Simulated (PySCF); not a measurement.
**C₃H₄F₂O: core binding energies at several levels of theory**

Aim: compute the core binding energies of C₃H₄F₂O (`FC(F)[C@@H]1CO1`) at several levels, and see how far they spread and what each costs.

Computed with PySCF 2.14.0, with density-fitted response routines of our own, on a single molecule in the gas phase. Atoms are numbered from 0 throughout.

## Step 1: The starting structure

10 atoms, charge 0, multiplicity 1; geometry from: GFN2-xTB. The atoms were then displaced at random by about 0.01 Å, so the start is not that level's minimum.

Bonds of the start (Å): F0–C1 1.38, C1–F2 1.34, C1–C3 1.48, C3–C4 1.50, C4–O5 1.41, O5–C3 1.42, C1–H6 1.10, C3–H7 1.08, C4–H8 1.05, C4–H9 1.09.

## Step 2: Geometry optimisation at PBE0-D3(BJ)/def2-SVP

Job settings and geometry (Å):

```
{"job": {"xc": "PBE0", "basis": "def2-SVP", "d3": "d3bj", "grid": 1, "shake": 0.01, "kind": "geom"}, "charge": 0, "multiplicity": 1}
F      1.497360    -1.278330    -0.541780
C      1.188730     0.026710    -0.208590
F      2.196820     0.443480     0.563330
C     -0.084960     0.102400     0.541000
C     -1.375960    -0.120330    -0.192320
O     -0.968500     1.161850     0.225190
H      1.196870     0.636640    -1.123770
H     -0.031710    -0.161700     1.590130
H     -1.344060    -0.296040    -1.229520
H     -2.224160    -0.535620     0.355260
```

The run is started by

```sh
$ OMP_NUM_THREADS=1 python probes_run.py task.json out
```

The driver reads the jobs from task.json and runs them one after another.

Log:

```text
step   0  E = -390.88500238  max force = 0.044335
step   1  E = -390.88844782  max force = 0.016822
step   2  E = -390.88943465  max force = 0.008022
step   3  E = -390.88978551  max force = 0.002464
step   4  E = -390.88985618  max force = 0.002308
step   5  E = -390.88988787  max force = 0.001265
step   6  E = -390.88991055  max force = 0.000805
step   7  E = -390.88992212  max force = 0.001053
step   8  E = -390.88994484  max force = 0.001382
step   9  E = -390.88995966  max force = 0.001010
step  10  E = -390.88996465  max force = 0.000339
optimisation converged
```

Run time: 55 s. Hardware: 1 thread of Arm Neoverse N1, shared host; peak memory 0.43 GiB.

Relaxation path:

| step | energy from step 0 (eV) | largest force component (eV/Å) |
| --- | --- | --- |
| 0 | 0.0000 | 2.2798 |
| 1 | -0.0938 | 0.8650 |
| 2 | -0.1206 | 0.4125 |
| 3 | -0.1302 | 0.1267 |
| 4 | -0.1321 | 0.1187 |
| 5 | -0.1329 | 0.0650 |
| 6 | -0.1336 | 0.0414 |
| 7 | -0.1339 | 0.0541 |
| 8 | -0.1345 | 0.0711 |
| 9 | -0.1349 | 0.0519 |
| 10 | -0.1350 | 0.0174 |

Close pairs (by a distance rule), those that changed most:

| bond | before (Å) | after (Å) | change (Å) |
| --- | --- | --- | --- |
| C4–H8 | 1.052 | 1.098 | +0.046 |
| C3–C4 | 1.501 | 1.460 | -0.041 |
| F0–C1 | 1.382 | 1.351 | -0.031 |
| C1–C3 | 1.480 | 1.500 | +0.020 |
| C3–H7 | 1.083 | 1.099 | +0.016 |
| C1–F2 | 1.336 | 1.348 | +0.012 |
| C3–O5 | 1.415 | 1.405 | -0.011 |
| C4–H9 | 1.092 | 1.097 | +0.005 |

The final coordinates are the input of the step that follows.

| at the end point | value |
| --- | --- |
| point group (found at 0.08 Å tolerance) | C1 |
| rotational constants (GHz, main isotopes) | 7.068, 2.700, 2.115 |
| dipole moment (D) | 2.13 |

## Step 3: Core-electron binding energies: SCAN, X2C

Job settings and geometry (Å):

```
{"job": {"kind": "xps"}, "charge": 0, "multiplicity": 1}
F      0.867731    -1.835773    -0.507489
C      1.068395    -0.522336    -0.262166
F      2.213326    -0.405624     0.440388
C     -0.079160     0.020006     0.536475
C     -1.247383     0.582438    -0.135097
O     -0.269233     1.409160     0.453063
H      1.185098     0.014405    -1.220688
H     -0.178106    -0.430446     1.534249
H     -1.291253     0.597935    -1.232102
H     -2.219310     0.549496     0.371865
```

With the program's defaults for keys left out, this is: delta-SCF UKS SCAN, pcX-2 on the ionised atom, pcseg-1 elsewhere, spin-free X2C.

Log:

```text
ground state, core basis on atom 0 (F), 135 functions
  cycle   1  E = -391.60454456  |g| = 7.98e-01
  cycle   2  E = -391.35783378  |g| = 1.46e+00
  cycle   3  E = -391.70396010  |g| = 1.29e-01
  cycle   4  E = -391.70642990  |g| = 7.42e-02
  cycle   5  E = -391.70734117  |g| = 1.67e-02
  cycle   6  E = -391.70739118  |g| = 5.58e-03
  cycle   7  E = -391.70739625  |g| = 1.32e-03
  cycle   8  E = -391.70739695  |g| = 7.58e-04
  cycle   9  E = -391.70739751  |g| = 1.52e-04
  E(ground) = -391.71235327 Eh
hole in F 1s of atom 0
  cycle   1  E = -365.33221909  |g| = 2.58e+00
  cycle   2  E = -364.02289742  |g| = 2.65e+00
  cycle   3  E = -365.52976436  |g| = 1.26e+00
  cycle   4  E = -366.14555495  |g| = 4.44e-01
  cycle   5  E = -366.19884469  |g| = 1.98e-01
  cycle   6  E = -366.21367595  |g| = 5.02e-02
  cycle   7  E = -366.21470722  |g| = 1.06e-02
  cycle   8  E = -366.21474836  |g| = 4.63e-03
  cycle   9  E = -366.21475625  |g| = 1.70e-03
  cycle  10  E = -366.21475777  |g| = 6.08e-04
  cycle  11  E = -366.21475703  |g| = 2.53e-04
  E(ion) = -366.22559738 Eh   <S^2> = 0.7573   hole on atom = 1.000   binding energy = 693.530 eV
ground state, core basis on atom 1 (C), 135 functions
  cycle   1  E = -391.67075346  |g| = 9.88e-02
  cycle   2  E = -391.66874855  |g| = 1.39e-01
  cycle   3  E = -391.67168477  |g| = 1.97e-02
  cycle   4  E = -391.67173808  |g| = 7.41e-03
  cycle   5  E = -391.67174881  |g| = 1.59e-03
  cycle   6  E = -391.67174699  |g| = 4.23e-04
  E(ground) = -391.67343715 Eh
hole in C 1s of atom 1
  cycle   1  E = -380.25515020  |g| = 1.50e+00
  cycle   2  E = -375.75637331  |g| = 3.20e+00
  cycle   3  E = -380.33517455  |g| = 1.05e+00
  cycle   4  E = -380.70159130  |g| = 5.03e-01
  cycle   5  E = -380.78084211  |g| = 1.68e-01
  cycle   6  E = -380.78915634  |g| = 8.40e-02
  cycle   7  E = -380.79165952  |g| = 2.53e-02
  cycle   8  E = -380.79187132  |g| = 6.80e-03
  cycle   9  E = -380.79189182  |g| = 3.68e-03
  cycle  10  E = -380.79189780  |g| = 1.63e-03
  cycle  11  E = -380.79189913  |g| = 7.67e-04
  cycle  12  E = -380.79190043  |g| = 3.91e-04
  E(ion) = -380.79537794 Eh   <S^2> = 0.7713   hole on atom = 1.000   binding energy = 296.007 eV
ground state, core basis on atom 2 (F), 135 functions
  cycle   1  E = -391.70728292  |g| = 1.18e-01
  cycle   2  E = -391.70689431  |g| = 6.66e-02
  cycle   3  E = -391.70691574  |g| = 6.58e-02
  cycle   4  E = -391.70749395  |g| = 5.90e-03
  cycle   5  E = -391.70750014  |g| = 1.31e-03
  cycle   6  E = -391.70749955  |g| = 3.78e-04
  E(ground) = -391.71244877 Eh
hole in F 1s of atom 2
  cycle   1  E = -365.33484156  |g| = 2.58e+00
  cycle   2  E = -364.99811606  |g| = 2.28e+00
  cycle   3  E = -366.07646740  |g| = 5.96e-01
  cycle   4  E = -366.14849578  |g| = 4.32e-01
  cycle   5  E = -366.21505041  |g| = 8.27e-02
  cycle   6  E = -366.21699388  |g| = 3.73e-02
  cycle   7  E = -366.21758037  |g| = 7.45e-03
  cycle   8  E = -366.21759351  |g| = 4.68e-03
  cycle   9  E = -366.21760053  |g| = 1.27e-03
  cycle  10  E = -366.21760159  |g| = 4.70e-04
  E(ion) = -366.22916163 Eh   <S^2> = 0.7571   hole on atom = 1.000   binding energy = 693.436 eV
ground state, core basis on atom 3 (C), 135 functions
  cycle   1  E = -391.66653240  |g| = 9.47e-02
  cycle   2  E = -391.66480565  |g| = 1.29e-01
  cycle   3  E = -391.66734864  |g| = 2.08e-02
  cycle   4  E = -391.66740806  |g| = 8.57e-03
  cycle   5  E = -391.66742129  |g| = 1.78e-03
  cycle   6  E = -391.66742052  |g| = 5.13e-04
  cycle   7  E = -391.66742318  |g| = 8.10e-05
  E(ground) = -391.67107990 Eh
hole in C 1s of atom 3
  cycle   1  E = -380.34334586  |g| = 1.51e+00
  cycle   2  E = -379.30771351  |g| = 2.13e+00
  cycle   3  E = -380.79973452  |g| = 5.18e-01
  cycle   4  E = -380.85519872  |g| = 3.43e-01
  cycle   5  E = -380.89681861  |g| = 7.93e-02
  cycle   6  E = -380.89888049  |g| = 3.62e-02
  cycle   7  E = -380.89934924  |g| = 9.94e-03
  cycle   8  E = -380.89938290  |g| = 4.92e-03
  cycle   9  E = -380.89939588  |g| = 1.66e-03
  cycle  10  E = -380.89939786  |g| = 1.04e-03
  cycle  11  E = -380.89939971  |g| = 5.94e-04
  cycle  12  E = -380.89939843  |g| = 1.75e-04
  E(ion) = -380.90239888 Eh   <S^2> = 0.7731   hole on atom = 1.000   binding energy = 293.031 eV
ground state, core basis on atom 4 (C), 135 functions
  cycle   1  E = -391.66582516  |g| = 5.81e-02
  cycle   2  E = -391.66580545  |g| = 2.12e-02
  cycle   3  E = -391.66577153  |g| = 2.52e-02
  cycle   4  E = -391.66588997  |g| = 4.48e-03
  cycle   5  E = -391.66589505  |g| = 1.06e-03
  cycle   6  E = -391.66589310  |g| = 2.47e-04
  E(ground) = -391.66895889 Eh
hole in C 1s of atom 4
  cycle   1  E = -380.34571978  |g| = 1.50e+00
  cycle   2  E = -379.43343815  |g| = 2.01e+00
  cycle   3  E = -380.80614575  |g| = 4.95e-01
  cycle   4  E = -380.85419470  |g| = 3.46e-01
  cycle   5  E = -380.89671041  |g| = 8.21e-02
  cycle   6  E = -380.89916890  |g| = 2.48e-02
  cycle   7  E = -380.89943126  |g| = 6.73e-03
  cycle   8  E = -380.89945529  |g| = 3.65e-03
  cycle   9  E = -380.89946376  |g| = 1.95e-03
  cycle  10  E = -380.89946558  |g| = 1.21e-03
  cycle  11  E = -380.89946744  |g| = 3.46e-04
  E(ion) = -380.90166782 Eh   <S^2> = 0.7739   hole on atom = 1.000   binding energy = 292.993 eV
ground state, core basis on atom 5 (O), 135 functions
  cycle   1  E = -391.69338901  |g| = 9.46e-02
  cycle   2  E = -391.69302449  |g| = 5.38e-02
  cycle   3  E = -391.69280148  |g| = 6.50e-02
  cycle   4  E = -391.69353110  |g| = 4.83e-03
  cycle   5  E = -391.69353451  |g| = 9.58e-04
  cycle   6  E = -391.69353447  |g| = 2.57e-04
  E(ground) = -391.69487680 Eh
hole in O 1s of atom 5
  cycle   1  E = -371.05349817  |g| = 2.22e+00
  cycle   2  E = -370.28393711  |g| = 2.39e+00
  cycle   3  E = -371.76381457  |g| = 5.84e-01
  cycle   4  E = -371.82563590  |g| = 3.79e-01
  cycle   5  E = -371.86910096  |g| = 1.10e-01
  cycle   6  E = -371.87294914  |g| = 2.31e-02
  cycle   7  E = -371.87311426  |g| = 1.00e-02
  cycle   8  E = -371.87314288  |g| = 4.21e-03
  cycle   9  E = -371.87314886  |g| = 9.84e-04
  cycle  10  E = -371.87314844  |g| = 2.58e-04
  E(ion) = -371.87530778 Eh   <S^2> = 0.7652   hole on atom = 1.000   binding energy = 539.318 eV
```

It took 46 s on 1 thread of Arm Neoverse N1, shared host; peak memory 0.46 GiB.

The holes in one table. −ε is the ground-state orbital energy:

| hole | stands for | environment | ΔSCF (eV) | −ε (eV) | ⟨S²⟩ |
| --- | --- | --- | --- | --- | --- |
| F1s on F0 | F0 | fluorine of a CF2 group | 693.53 | 667.3 | 0.757 |
| C1s on C1 | C1 | sp3 CH bonded to 2 F | 296.01 | 278.3 | 0.771 |
| F1s on F2 | F2 | fluorine of a CF2 group | 693.44 | 667.2 | 0.757 |
| C1s on C3 | C3 | epoxide ring carbon | 293.03 | 275.8 | 0.773 |
| C1s on C4 | C4 | epoxide ring carbon | 292.99 | 275.7 | 0.774 |
| O1s on O5 | O5 | ether oxygen | 539.32 | 517.6 | 0.765 |

## Step 4: X-ray photoelectron lines: B3LYP, X2C

Same as in step 3 but for these lines:

```diff
@@ -1,2 +1,2 @@
-{"job": {"kind": "xps"}, "charge": 0, "multiplicity": 1}
+{"job": {"kind": "xps", "xc": "B3LYP"}, "charge": 0, "multiplicity": 1}
 F      0.867731    -1.835773    -0.507489
```

Level: delta-SCF UKS B3LYP, pcX-2 on the ionised atom, pcseg-1 elsewhere, spin-free X2C.

Log:

```text
ground state, core basis on atom 0 (F), 135 functions
  cycle   1  E = -391.72144890  |g| = 8.38e-01
  cycle   2  E = -391.50140519  |g| = 1.42e+00
  cycle   3  E = -391.83892443  |g| = 1.00e-01
  cycle   4  E = -391.84010951  |g| = 6.47e-02
  cycle   5  E = -391.84080666  |g| = 9.82e-03
  cycle   6  E = -391.84082063  |g| = 3.99e-03
  cycle   7  E = -391.84082301  |g| = 4.42e-04
  E(ground) = -391.84140747 Eh
hole in F 1s of atom 0
  cycle   1  E = -365.47556674  |g| = 2.60e+00
  cycle   2  E = -365.16781110  |g| = 2.29e+00
  cycle   3  E = -366.18422939  |g| = 6.92e-01
  cycle   4  E = -366.28078926  |g| = 4.80e-01
  cycle   5  E = -366.36371304  |g| = 7.37e-02
  cycle   6  E = -366.36545594  |g| = 3.28e-02
  cycle   7  E = -366.36586542  |g| = 7.78e-03
  cycle   8  E = -366.36588442  |g| = 1.87e-03
  cycle   9  E = -366.36588655  |g| = 3.73e-04
  E(ion) = -366.36627786 Eh   <S^2> = 0.7549   hole on atom = 1.000   binding energy = 693.214 eV
ground state, core basis on atom 1 (C), 135 functions
  cycle   1  E = -391.79788499  |g| = 7.81e-02
  cycle   2  E = -391.79692813  |g| = 1.03e-01
  cycle   3  E = -391.79858568  |g| = 9.86e-03
  cycle   4  E = -391.79859830  |g| = 3.15e-03
  cycle   5  E = -391.79860149  |g| = 4.81e-04
  E(ground) = -391.79871218 Eh
hole in C 1s of atom 1
  cycle   1  E = -380.38571652  |g| = 1.51e+00
  cycle   2  E = -377.90632110  |g| = 2.69e+00
  cycle   3  E = -380.69534261  |g| = 7.29e-01
  cycle   4  E = -380.85366094  |g| = 4.18e-01
  cycle   5  E = -380.91237579  |g| = 1.07e-01
  cycle   6  E = -380.91628569  |g| = 3.80e-02
  cycle   7  E = -380.91687138  |g| = 1.07e-02
  cycle   8  E = -380.91690975  |g| = 3.69e-03
  cycle   9  E = -380.91691643  |g| = 1.42e-03
  cycle  10  E = -380.91691798  |g| = 7.88e-04
  cycle  11  E = -380.91691818  |g| = 1.95e-04
  E(ion) = -380.91704102 Eh   <S^2> = 0.7614   hole on atom = 1.000   binding energy = 296.105 eV
ground state, core basis on atom 2 (F), 135 functions
  cycle   1  E = -391.84076225  |g| = 8.44e-02
  cycle   2  E = -391.84051988  |g| = 5.51e-02
  cycle   3  E = -391.84074633  |g| = 3.80e-02
  cycle   4  E = -391.84094466  |g| = 2.97e-03
  cycle   5  E = -391.84094616  |g| = 7.98e-04
  cycle   6  E = -391.84094684  |g| = 1.11e-04
  E(ground) = -391.84150190 Eh
hole in F 1s of atom 2
  cycle   1  E = -365.47879818  |g| = 2.60e+00
  cycle   2  E = -365.38677934  |g| = 2.17e+00
  cycle   3  E = -366.31120501  |g| = 4.20e-01
  cycle   4  E = -366.33310443  |g| = 3.21e-01
  cycle   5  E = -366.36881336  |g| = 3.77e-02
  cycle   6  E = -366.36920736  |g| = 1.68e-02
  cycle   7  E = -366.36933237  |g| = 1.67e-03
  cycle   8  E = -366.36933358  |g| = 1.12e-03
  cycle   9  E = -366.36933384  |g| = 3.30e-04
  E(ion) = -366.36973094 Eh   <S^2> = 0.7548   hole on atom = 1.000   binding energy = 693.122 eV
ground state, core basis on atom 3 (C), 135 functions
  cycle   1  E = -391.79428891  |g| = 6.65e-02
  cycle   2  E = -391.79367003  |g| = 8.11e-02
  cycle   3  E = -391.79472829  |g| = 1.32e-02
  cycle   4  E = -391.79475016  |g| = 6.49e-03
  cycle   5  E = -391.79475639  |g| = 8.13e-04
  cycle   6  E = -391.79475875  |g| = 2.00e-04
  E(ground) = -391.79526698 Eh
hole in C 1s of atom 3
  cycle   1  E = -380.47390385  |g| = 1.52e+00
  cycle   2  E = -379.68185950  |g| = 1.99e+00
  cycle   3  E = -380.95508003  |g| = 4.27e-01
  cycle   4  E = -380.99533756  |g| = 2.72e-01
  cycle   5  E = -381.02148891  |g| = 4.91e-02
  cycle   6  E = -381.02236296  |g| = 1.84e-02
  cycle   7  E = -381.02249038  |g| = 4.18e-03
  cycle   8  E = -381.02249896  |g| = 1.92e-03
  cycle   9  E = -381.02250202  |g| = 7.62e-04
  cycle  10  E = -381.02250247  |g| = 3.09e-04
  E(ion) = -381.02302065 Eh   <S^2> = 0.7619   hole on atom = 1.000   binding energy = 293.128 eV
ground state, core basis on atom 4 (C), 135 functions
  cycle   1  E = -391.79308817  |g| = 4.76e-02
  cycle   2  E = -391.79296628  |g| = 3.51e-02
  cycle   3  E = -391.79317075  |g| = 1.69e-02
  cycle   4  E = -391.79322908  |g| = 3.56e-03
  cycle   5  E = -391.79323252  |g| = 4.01e-04
  E(ground) = -391.79378027 Eh
hole in C 1s of atom 4
  cycle   1  E = -380.47572461  |g| = 1.51e+00
  cycle   2  E = -379.80266104  |g| = 1.89e+00
  cycle   3  E = -380.95697524  |g| = 4.15e-01
  cycle   4  E = -380.99374996  |g| = 2.75e-01
  cycle   5  E = -381.02113232  |g| = 4.65e-02
  cycle   6  E = -381.02196154  |g| = 1.33e-02
  cycle   7  E = -381.02204757  |g| = 2.85e-03
  cycle   8  E = -381.02205340  |g| = 1.60e-03
  cycle   9  E = -381.02205643  |g| = 8.27e-04
  cycle  10  E = -381.02205565  |g| = 3.39e-04
  E(ion) = -381.02259827 Eh   <S^2> = 0.7621   hole on atom = 1.000   binding energy = 293.099 eV
ground state, core basis on atom 5 (O), 135 functions
  cycle   1  E = -391.81999522  |g| = 6.76e-02
  cycle   2  E = -391.81979851  |g| = 4.28e-02
  cycle   3  E = -391.81985044  |g| = 3.90e-02
  cycle   4  E = -391.82010539  |g| = 1.97e-03
  cycle   5  E = -391.82010602  |g| = 7.12e-04
  cycle   6  E = -391.82010674  |g| = 6.90e-05
  E(ground) = -391.82077309 Eh
hole in O 1s of atom 5
  cycle   1  E = -371.19272722  |g| = 2.23e+00
  cycle   2  E = -370.63788150  |g| = 2.31e+00
  cycle   3  E = -371.95484685  |g| = 4.18e-01
  cycle   4  E = -371.99548287  |g| = 1.87e-01
  cycle   5  E = -372.00581089  |g| = 6.31e-02
  cycle   6  E = -372.00703341  |g| = 1.08e-02
  cycle   7  E = -372.00708034  |g| = 2.49e-03
  cycle   8  E = -372.00708326  |g| = 1.10e-03
  cycle   9  E = -372.00708367  |g| = 5.70e-04
  cycle  10  E = -372.00708322  |g| = 1.48e-04
  E(ion) = -372.00774572 Eh   <S^2> = 0.7588   hole on atom = 1.000   binding energy = 539.140 eV
```

It took 51 s on 1 thread of Arm Neoverse N1, shared host; peak memory 0.52 GiB.

Binding energies by hole, beside the orbital energy of the ground state; the difference holds orbital relaxation and, for a density functional, its self-interaction error:

| hole | stands for | environment | ΔSCF (eV) | −ε (eV) | ⟨S²⟩ |
| --- | --- | --- | --- | --- | --- |
| F1s on F0 | F0 | fluorine of a CF2 group | 693.21 | 672.7 | 0.755 |
| C1s on C1 | C1 | sp3 CH bonded to 2 F | 296.11 | 281.7 | 0.761 |
| F1s on F2 | F2 | fluorine of a CF2 group | 693.12 | 672.7 | 0.755 |
| C1s on C3 | C3 | epoxide ring carbon | 293.13 | 279.1 | 0.762 |
| C1s on C4 | C4 | epoxide ring carbon | 293.10 | 279.1 | 0.762 |
| O1s on O5 | O5 | ether oxygen | 539.14 | 521.9 | 0.759 |

(Continued in part 2 of 4.)
